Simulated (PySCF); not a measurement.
Gas-phase reaction: 3 t-C₂H₂Cl₂ = 2 CH₃CCl₃ + 2 C

Energies from PySCF, thermal terms from the rigid-rotor harmonic-oscillator model, ideal gas at 1 bar. † marks an energy on the PBE0/def2-TZVP geometry and frequencies. Open shells (unrestricted): C (multiplicity 3); the rest are closed-shell singlets. Spin-orbit splitting is ignored; it lowers the true energy and changes the entropy of C. B3LYP is the form with VWN-RPA correlation.

PBE0/def2-SVP† gives ΔH°(298 K) = 1180 kJ.

What do ωB97M-V/def2-TZVP†, HF/def2-TZVP†, B3LYP/def2-TZVP† give?

ωB97M-V/def2-TZVP†: 1136 kJ; HF/def2-TZVP†: 812 kJ; B3LYP/def2-TZVP†: 1177 kJ. For scale, ΔH°(298 K) is 1180 kJ at this level, 1136 kJ at ωB97M-V/def2-TZVP†, and runs from 798 to 1553 kJ over the 20 levels computed.
